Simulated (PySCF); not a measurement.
PySCF input for CN, SMILES [C]#N, multiplicity 2, CAM-B3LYP/def2-TZVPD. Geometry: B3LYP-D3(BJ)/def2-TZVPD.

```python
import numpy as np
from pyscf import gto, scf, dft, lo
from pyscf.data import radii
from pyscf.prop.polarizability import uks as pol

mol = gto.M(
    atom='''
    C     0.00000000    0.00000000   -0.62575725
    N     0.00000000    0.00000000    0.53636336
    ''',
    basis='def2-TZVPD',
    charge=0,
    spin=1,
    max_memory=1600,
    verbose=4,
)
mf = dft.UKS(mol, xc='cam-b3lyp').density_fit(auxbasis='def2-universal-jkfit')
mf.grids.level = 3
mf.conv_tol = 1e-10
mf.max_cycle = 100
mf.kernel()
fine, coarse = mf.grids, dft.Grids(mol).set(level=1).build(with_non0tab=True)
for _ in range(3):  # follow internal instabilities
    mf.grids = coarse
    mo, _, stable, _ = mf.stability(return_status=True, nroots=4)
    mf.grids = fine
    if stable:
        break
    mf.kernel(mf.make_rdm1(mo, mf.mo_occ))
mf.analyze()

dm = mf.make_rdm1()
dma, dmb = (dm[0], dm[1]) if dm.ndim == 3 else (dm / 2, dm / 2)
S, Zs, sl = mol.intor('int1e_ovlp'), mol.atom_charges(), mol.aoslice_by_atom()[:, 2:]
def atom_sum(d, blocks=sl):
    return np.array([d[p0:p1].sum() for p0, p1 in blocks])
pop = {'Mulliken': (atom_sum(np.diag(dma @ S)), atom_sum(np.diag(dmb @ S)))}
for name, c in (('lowdin', lo.orth_ao(mol, 'lowdin', pre_orth_ao=None)), ('meta_lowdin', lo.orth_ao(mol, 'meta_lowdin'))):
    c = S @ c
    pop[name] = (atom_sum(np.diag(c.T @ dma @ c)), atom_sum(np.diag(c.T @ dmb @ c)))

for name, (a, b) in pop.items():
    print(name, 'charges', (Zs - a - b).round(4), 'spin', (a - b).round(4))
PS, RS = (dma + dmb) @ S, (dma - dmb) @ S
mayer = np.array([[(PS[a:b, c:d] * PS[c:d, a:b].T + RS[a:b, c:d] * RS[c:d, a:b].T).sum() for c, d in sl] for a, b in sl])
c = S @ lo.orth_ao(mol, 'lowdin', pre_orth_ao=None)
wa, wb = c.T @ dma @ c, c.T @ dmb @ c
wiberg = np.array([[2 * (wa[a:b, e:f]**2 + wb[a:b, e:f]**2).sum() for e, f in sl] for a, b in sl])
for i in range(mol.natm):
    for j in range(i):
        if max(mayer[i, j], wiberg[i, j]) > 0.1:
            print(f'bond order {mol.atom_symbol(j)}{j + 1}-{mol.atom_symbol(i)}{i + 1}: Mayer {mayer[i, j]:.3f}, Wiberg (Lowdin) {wiberg[i, j]:.3f}')
# multipoles about the centre of nuclear charge
Zn = np.array([gto.charge(mol.atom_pure_symbol(i)) for i in range(mol.natm)])
O = Zn @ mol.atom_coords() / Zn.sum()
R = mol.atom_coords() - O
with mol.with_common_orig(O):
    r, rr = mol.intor('int1e_r'), mol.intor('int1e_rr').reshape(3, 3, mol.nao, mol.nao)
dip = (Zs @ R - np.einsum('xij,ij->x', r, dma + dmb)) * 2.541746473
q2 = np.einsum('a,ax,ay->xy', Zs, R, R) - np.einsum('xyij,ij->xy', rr, dma + dmb)
quad = (1.5 * q2 - 0.5 * np.trace(q2) * np.eye(3)) * 1.3450342
print('dipole / D', dip.round(4), 'traceless quadrupole (Buckingham) / D A', quad.round(4))
# charges fitted to the electrostatic potential on shells of 1.4 to 2.0 van der Waals radii
rv = radii.VDW[Zn]
leb = dft.LebedevGrid.MakeAngularGrid(50)[:, :3]
pts = np.vstack([p for s in (1.4, 1.6, 1.8, 2.0) for i in range(mol.natm) for p in [mol.atom_coord(i) + s * rv[i] * leb]
                 for p in [p[(np.linalg.norm(p[:, None] - mol.atom_coords(), axis=2) >= s * rv - 1e-6).all(1)]]])
A = 1 / np.linalg.norm(pts[:, None] - mol.atom_coords(), axis=2)
V = A @ Zs - np.hstack([np.einsum('gij,ij->g', mol.intor('int1e_grids', grids=p), dma + dmb) for p in np.array_split(pts, 40)])
n = mol.natm
esp = np.linalg.solve(np.block([[A.T @ A, np.ones((n, 1))], [np.ones((1, n)), np.zeros((1, 1))]]), np.r_[A.T @ V, mol.charge])[:n]
print('ESP charges', esp.round(4))
p = pol.Polarizability(mf)
p.max_cycle_cphf = 60
try:
    alpha = p.polarizability()
except RuntimeError as err:
    print('polarisability failed:', err)
```

Log of the run:

```
PySCF version 2.14.0

[INPUT] verbose = 4
[INPUT] num. atoms = 2
[INPUT] num. electrons = 13
[INPUT] charge = 0
[INPUT] spin (= nelec alpha-beta = 2S) = 1
[INPUT] symmetry False subgroup None
[INPUT] Mole.unit = angstrom
[INPUT] Symbol           X                Y                Z      unit          X                Y                Z       unit  Magmom
[INPUT]  1 C      0.000000000000   0.000000000000  -0.625757250000 AA    0.000000000000   0.000000000000  -1.182509822961 Bohr   0.0
[INPUT]  2 N      0.000000000000   0.000000000000   0.536363360000 AA    0.000000000000   0.000000000000   1.013579853651 Bohr   0.0

nuclear repulsion = 19.1249020690202
number of shells = 26
number of NR pGTOs = 104
number of NR cGTOs = 74
basis = def2-TZVPD
ecp = {}


[settings echo left out]
init E= -92.7789663584903
  alpha nocc = 7  HOMO = -0.319965899222616  LUMO = 0.00886022714583312
  beta  nocc = 6  HOMO = -0.391546343670013  LUMO = -0.31996589922263

WARN: HOMO -0.319965899222616 >= LUMO -0.31996589922263

cycle= 1 E= -92.6625670417045  delta_E= 0.116  |g|= 0.262  |ddm|= 0.904
  alpha nocc = 7  HOMO = -0.442430384322288  LUMO = 0.0423224202595885
  beta  nocc = 6  HOMO = -0.448912052008793  LUMO = -0.235015410553025
  HOMO = -0.442430384322  LUMO = -0.235015410553  gap/eV = 5.64405
cycle= 2 E= -92.5296164981171  delta_E= 0.133  |g|= 0.63  |ddm|= 0.401
  alpha nocc = 7  HOMO = -0.47452570306507  LUMO = 0.0429101809329502
  beta  nocc = 6  HOMO = -0.462507779650488  LUMO = -0.222549814183324
  HOMO = -0.46250777965  LUMO = -0.222549814183  gap/eV = 6.52959
cycle= 3 E= -92.6986248496786  delta_E= -0.169  |g|= 0.025  |ddm|= 0.292
  alpha nocc = 7  HOMO = -0.461206557673423  LUMO = 0.0549692321071834
  beta  nocc = 6  HOMO = -0.450410651783133  LUMO = -0.202506478837243
  HOMO = -0.450410651783  LUMO = -0.202506478837  gap/eV = 6.74582
cycle= 4 E= -92.699453976245  delta_E= -0.000829  |g|= 0.0138  |ddm|= 0.0401
  alpha nocc = 7  HOMO = -0.46437222508729  LUMO = 0.0527104776285522
[...]
MO #13  energy= 0.198496004819213  | 0.200772549381568  occ= 0 | 0
MO #14  energy= 0.198496004819243  | 0.200772549381612  occ= 0 | 0
MO #15  energy= 0.224138969921749  | 0.224134907067454  occ= 0 | 0
MO #16  energy= 0.224138975199679  | 0.224134910464168  occ= 0 | 0
MO #17  energy= 0.271185094826312  | 0.273541656074453  occ= 0 | 0
MO #18  energy= 0.271185094826325  | 0.273541656074472  occ= 0 | 0
MO #19  energy= 0.327732054326045  | 0.329183559209252  occ= 0 | 0
MO #20  energy= 0.362290096471305  | 0.380555309169583  occ= 0 | 0
MO #21  energy= 0.434358654830285  | 0.433094388951443  occ= 0 | 0
MO #22  energy= 0.434358662923608  | 0.433094395038513  occ= 0 | 0
MO #23  energy= 0.449389914798919  | 0.455818992325499  occ= 0 | 0
MO #24  energy= 0.449389914798963  | 0.455818992325535  occ= 0 | 0
MO #25  energy= 0.456501016584548  | 0.471749566609809  occ= 0 | 0
MO #26  energy= 0.614276383677513  | 0.625692439590544  occ= 0 | 0
MO #27  energy= 0.717335436087275  | 0.716182956628998  occ= 0 | 0
MO #28  energy= 0.717335436087353  | 0.716182956629061  occ= 0 | 0
MO #29  energy= 0.774195835648687  | 0.805121476214776  occ= 0 | 0
MO #30  energy= 0.842332712226614  | 0.847888294677826  occ= 0 | 0
MO #31  energy= 0.860917040651599  | 0.874281041302574  occ= 0 | 0
MO #32  energy= 0.860917069002558  | 0.874281059951492  occ= 0 | 0
MO #33  energy= 0.982249981993218  | 1.01161157641322   occ= 0 | 0
MO #34  energy= 0.982249981993222  | 1.01161157641323   occ= 0 | 0
MO #35  energy= 1.25380717651151   | 1.28516761080414   occ= 0 | 0
MO #36  energy= 1.41795964198366   | 1.41657765545154   occ= 0 | 0
MO #37  energy= 1.41795972636997   | 1.41657773364571   occ= 0 | 0
MO #38  energy= 1.47278921655818   | 1.52373202853811   occ= 0 | 0
MO #39  energy= 1.53514535237047   | 1.55406028469364   occ= 0 | 0
MO #40  energy= 1.53514535237051   | 1.55406028469366   occ= 0 | 0
MO #41  energy= 1.60060754825581   | 1.61196764288285   occ= 0 | 0
MO #42  energy= 1.60171791655152   | 1.6119676428829    occ= 0 | 0
MO #43  energy= 1.60171791655157   | 1.61664803262954   occ= 0 | 0
MO #44  energy= 1.99878346570349   | 2.01885804008735   occ= 0 | 0
MO #45  energy= 2.42425077456952   | 2.42319265247695   occ= 0 | 0
MO #46  energy= 2.42425077456959   | 2.42319265247698   occ= 0 | 0
MO #47  energy= 2.42773919015567   | 2.43776148368545   occ= 0 | 0
MO #48  energy= 2.6841964179813    | 2.70417867792482   occ= 0 | 0
MO #49  energy= 2.68419641798132   | 2.70417867792482   occ= 0 | 0
MO #50  energy= 2.80362948098511   | 2.82763780065689   occ= 0 | 0
MO #51  energy= 2.8036296691813    | 2.82763790637659   occ= 0 | 0
MO #52  energy= 3.02870505024543   | 3.0848543310022    occ= 0 | 0
MO #53  energy= 3.02870505024543   | 3.08485433100223   occ= 0 | 0
MO #54  energy= 3.03545915209603   | 3.09691226674465   occ= 0 | 0
MO #55  energy= 3.08688211333293   | 3.1247720754577    occ= 0 | 0
MO #56  energy= 3.08688255628338   | 3.12477243073683   occ= 0 | 0
MO #57  energy= 3.39238483100462   | 3.44096009321868   occ= 0 | 0
MO #58  energy= 3.39238483100464   | 3.44096009321869   occ= 0 | 0
MO #59  energy= 3.57080305323615   | 3.60757097342319   occ= 0 | 0
MO #60  energy= 4.00301450445854   | 3.99651576494765   occ= 0 | 0
MO #61  energy= 4.00301450445857   | 3.99651576494768   occ= 0 | 0
MO #62  energy= 4.01206002106066   | 4.04719111277825   occ= 0 | 0
MO #63  energy= 4.51835724458797   | 4.52464801121239   occ= 0 | 0
MO #64  energy= 4.51835789317172   | 4.52464870310378   occ= 0 | 0
MO #65  energy= 4.73581842171988   | 4.73156091793353   occ= 0 | 0
MO #66  energy= 4.73582327182065   | 4.73156573686972   occ= 0 | 0
MO #67  energy= 4.88939151496154   | 4.90750370232863   occ= 0 | 0
MO #68  energy= 4.88939151496155   | 4.90750370232865   occ= 0 | 0
MO #69  energy= 5.42254068383686   | 5.45725869991537   occ= 0 | 0
MO #70  energy= 5.46875086973736   | 5.49044218927511   occ= 0 | 0
MO #71  energy= 5.4687508697374    | 5.49044218927514   occ= 0 | 0
MO #72  energy= 5.76264384370016   | 5.79315670227      occ= 0 | 0
MO #73  energy= 22.0476507459747   | 22.0711535048609   occ= 0 | 0
MO #74  energy= 32.0897300595255   | 32.0931697441533   occ= 0 | 0

To work with the spin densities directly, `use mulliken_meta_spin()` only printing them here.

 ** Mulliken spin pop alpha/beta on meta-lowdin orthogonal AOs **
 ** Mulliken Spin Density (per AO)  **
spin_pop of  0 C 1s       -0.00001
spin_pop of  0 C 2s        0.30856
spin_pop of  0 C 3s        0.00566
spin_pop of  0 C 4s        0.00006
spin_pop of  0 C 5s        0.00002
spin_pop of  0 C 6s       -0.00000
spin_pop of  0 C 2px       0.06583
spin_pop of  0 C 2py       0.06583
spin_pop of  0 C 2pz       0.46961
spin_pop of  0 C 3px       0.00014
spin_pop of  0 C 3py       0.00014
spin_pop of  0 C 3pz       0.00185
spin_pop of  0 C 4px      -0.00006
spin_pop of  0 C 4py      -0.00006
spin_pop of  0 C 4pz       0.00018
spin_pop of  0 C 3dxy      0.00000
spin_pop of  0 C 3dyz     -0.00110
spin_pop of  0 C 3dz^2     0.00143
spin_pop of  0 C 3dxz     -0.00110
spin_pop of  0 C 3dx2-y2    0.00000
spin_pop of  0 C 4dxy      0.00000
spin_pop of  0 C 4dyz      0.00000
spin_pop of  0 C 4dz^2     0.00004
spin_pop of  0 C 4dxz      0.00000
spin_pop of  0 C 4dx2-y2    0.00000
spin_pop of  0 C 5dxy     -0.00000
spin_pop of  0 C 5dyz      0.00000
spin_pop of  0 C 5dz^2     0.00000
spin_pop of  0 C 5dxz      0.00000
spin_pop of  0 C 5dx2-y2   -0.00000
spin_pop of  0 C 4f-3     -0.00000
spin_pop of  0 C 4f-2      0.00000
spin_pop of  0 C 4f-1      0.00010
spin_pop of  0 C 4f+0      0.00059
spin_pop of  0 C 4f+1      0.00010
spin_pop of  0 C 4f+2      0.00000
spin_pop of  0 C 4f+3     -0.00000
spin_pop of  1 N 1s        0.00000
spin_pop of  1 N 2s        0.01344
spin_pop of  1 N 3s        0.00531
spin_pop of  1 N 4s        0.00037
spin_pop of  1 N 5s        0.00000
spin_pop of  1 N 6s       -0.00000
spin_pop of  1 N 2px      -0.06463
spin_pop of  1 N 2py      -0.06463
spin_pop of  1 N 2pz       0.18895
spin_pop of  1 N 3px       0.00013
spin_pop of  1 N 3py       0.00013
spin_pop of  1 N 3pz       0.00024
spin_pop of  1 N 4px       0.00000
spin_pop of  1 N 4py       0.00000
spin_pop of  1 N 4pz      -0.00015
spin_pop of  1 N 3dxy     -0.00000
spin_pop of  1 N 3dyz     -0.00041
spin_pop of  1 N 3dz^2     0.00301
spin_pop of  1 N 3dxz     -0.00041
spin_pop of  1 N 3dx2-y2    0.00000
spin_pop of  1 N 4dxy      0.00000
spin_pop of  1 N 4dyz      0.00002
spin_pop of  1 N 4dz^2     0.00023
spin_pop of  1 N 4dxz      0.00002
spin_pop of  1 N 4dx2-y2   -0.00000
spin_pop of  1 N 5dxy     -0.00000
spin_pop of  1 N 5dyz     -0.00004
spin_pop of  1 N 5dz^2     0.00003
spin_pop of  1 N 5dxz     -0.00004
spin_pop of  1 N 5dx2-y2    0.00000
spin_pop of  1 N 4f-3      0.00000
spin_pop of  1 N 4f-2     -0.00000
spin_pop of  1 N 4f-1      0.00002
spin_pop of  1 N 4f+0      0.00056
spin_pop of  1 N 4f+1      0.00002
spin_pop of  1 N 4f+2      0.00000
spin_pop of  1 N 4f+3      0.00000
 ** Mulliken Spin Density (per atom)  **
spin density of  0 C =      0.91784
spin density of  1 N =      0.08216
 ** Mulliken pop alpha/beta on meta-lowdin orthogonal AOs **
 ** Mulliken pop       alpha | beta **
pop of  0 C 1s        0.99994 | 0.99995
pop of  0 C 2s        0.76292 | 0.45436
pop of  0 C 3s        0.00781 | 0.00214
pop of  0 C 4s        0.00025 | 0.00019
pop of  0 C 5s        0.00008 | 0.00006
pop of  0 C 6s        0.00001 | 0.00001
pop of  0 C 2px       0.47343 | 0.40760
pop of  0 C 2py       0.47343 | 0.40760
pop of  0 C 2pz       0.65546 | 0.18584
pop of  0 C 3px       0.00054 | 0.00041
pop of  0 C 3py       0.00054 | 0.00041
pop of  0 C 3pz       0.00659 | 0.00474
pop of  0 C 4px       0.00009 | 0.00014
pop of  0 C 4py       0.00009 | 0.00014
pop of  0 C 4pz       0.00076 | 0.00057
pop of  0 C 3dxy      0.00000 | 0.00000
pop of  0 C 3dyz      0.00115 | 0.00225
pop of  0 C 3dz^2     0.00305 | 0.00161
pop of  0 C 3dxz      0.00115 | 0.00225
pop of  0 C 3dx2-y2    0.00000 | 0.00000
pop of  0 C 4dxy      0.00000 | 0.00000
pop of  0 C 4dyz      0.00005 | 0.00005
pop of  0 C 4dz^2     0.00006 | 0.00003
pop of  0 C 4dxz      0.00005 | 0.00005
pop of  0 C 4dx2-y2    0.00000 | 0.00000
pop of  0 C 5dxy      0.00000 | 0.00000
pop of  0 C 5dyz      0.00000 | 0.00000
pop of  0 C 5dz^2     0.00010 | 0.00009
pop of  0 C 5dxz      0.00000 | 0.00000
pop of  0 C 5dx2-y2    0.00000 | 0.00000
pop of  0 C 4f-3      0.00000 | 0.00000
pop of  0 C 4f-2      0.00000 | 0.00000
pop of  0 C 4f-1      0.00018 | 0.00007
pop of  0 C 4f+0      0.00102 | 0.00043
pop of  0 C 4f+1      0.00018 | 0.00007
pop of  0 C 4f+2      0.00000 | 0.00000
pop of  0 C 4f+3      0.00000 | 0.00000
pop of  1 N 1s        0.99996 | 0.99995
pop of  1 N 2s        0.78524 | 0.77180
pop of  1 N 3s        0.00994 | 0.00463
pop of  1 N 4s        0.00040 | 0.00003
pop of  1 N 5s        0.00005 | 0.00005
pop of  1 N 6s        0.00001 | 0.00001
pop of  1 N 2px       0.52262 | 0.58726
pop of  1 N 2py       0.52262 | 0.58726
pop of  1 N 2pz       0.75673 | 0.56778
pop of  1 N 3px       0.00016 | 0.00004
pop of  1 N 3py       0.00016 | 0.00004
pop of  1 N 3pz       0.00091 | 0.00066
pop of  1 N 4px       0.00001 | 0.00001
pop of  1 N 4py       0.00001 | 0.00001
pop of  1 N 4pz       0.00018 | 0.00034
pop of  1 N 3dxy      0.00000 | 0.00000
pop of  1 N 3dyz      0.00145 | 0.00186
pop of  1 N 3dz^2     0.00697 | 0.00396
pop of  1 N 3dxz      0.00145 | 0.00186
pop of  1 N 3dx2-y2    0.00000 | 0.00000
pop of  1 N 4dxy      0.00000 | 0.00000
pop of  1 N 4dyz      0.00004 | 0.00002
pop of  1 N 4dz^2     0.00054 | 0.00030
pop of  1 N 4dxz      0.00004 | 0.00002
pop of  1 N 4dx2-y2    0.00000 | 0.00000
pop of  1 N 5dxy      0.00000 | 0.00000
pop of  1 N 5dyz      0.00014 | 0.00018
pop of  1 N 5dz^2     0.00010 | 0.00006
pop of  1 N 5dxz      0.00014 | 0.00018
pop of  1 N 5dx2-y2    0.00000 | 0.00000
pop of  1 N 4f-3      0.00000 | 0.00000
pop of  1 N 4f-2      0.00000 | 0.00000
pop of  1 N 4f-1      0.00013 | 0.00011
pop of  1 N 4f+0      0.00094 | 0.00038
pop of  1 N 4f+1      0.00013 | 0.00011
pop of  1 N 4f+2      0.00000 | 0.00000
pop of  1 N 4f+3      0.00000 | 0.00000
In total             7.00000 | 6.00000
 [note: PySCF takes these on meta-Lowdin orbitals]
 ** Mulliken atomic charges   ( Nelec_alpha | Nelec_beta ) **
charge of  0C =      0.14002  (     3.38891      2.47107 )
charge of  1N =     -0.14002  (     3.61109      3.52893 )
Dipole moment(X, Y, Z, Debye): -0.00000, -0.00000, -1.56040
Mulliken charges [ 0.1109 -0.1109] spin [0.8928 0.1072]
lowdin charges [-0.003  0.003] spin [0.7968 0.2032]
meta_lowdin charges [ 0.14 -0.14] spin [0.9178 0.0822]
bond order C1-N2: Mayer 2.886, Wiberg (Lowdin) 3.923
dipole / D [-0.     -0.     -1.5604] traceless quadrupole (Buckingham) / D A [[-0.3065 -0.      0.    ]
 [-0.     -0.3065 -0.    ]
 [ 0.     -0.      0.6131]]
ESP charges [ 0.2747 -0.2747]
Isotropic polarizability 21.2667641287
Polarizability anisotropy 7.3163299495
```

The run converged.

Cost: roughly 9 core-seconds.
